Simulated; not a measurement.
Telling isomers of BH5OSi apart by their spectra

These gas-phase data were calculated for one isomer of BH5OSi at B3LYP-D4/def2-TZVP (harmonic, unscaled wavenumbers; equilibrium rotational constants with average atomic masses):

```
rotational constants            : 43.76, 5.732, 5.388 GHz
all wavenumbers above 1500 cm⁻¹ : 2633, 2540, 2254, 2253, 2233
dipole moment                   : 0.99 D (PBE0/def2-TZVPD)
```

Candidates:

(1) `BO[SiH3]`, a singlet
(2) `OB[SiH3]`, a singlet

Problem. Assign the data to one candidate and say why.

Solution. Candidate (1). No mode falls between 3300 and 4000 cm⁻¹, where the O–H stretch of (2) would stand.

The same quantities for all candidates:

```
     rotational constants (GHz)   wavenumbers above 1500 cm⁻¹  dipole (D)  E above the lowest, B3LYP-D4/def2-TZVP (kcal/mol)
(1)         43.76, 5.732, 5.388  2633, 2540, 2254, 2253, 2233        0.99                                                0.0
(2)         35.34, 4.448, 4.137  3784, 2538, 2218, 2199, 2198        2.05                                               25.6
```

Each candidate is one conformer. Programs: an electronic-structure code.

Run times: 6 timed runs behind this (inputs of 8 atoms) took 2.5 to 56 s of wall time each (median 15 s), on 2 threads of Arm Neoverse V2. Launch command: `dft run input.yaml --threads 2 --pin off --max-ram 4350MiB --events-out events.jsonl --progress --plain --runs-dir runs`. The hosts were shared, and the program was a development build.
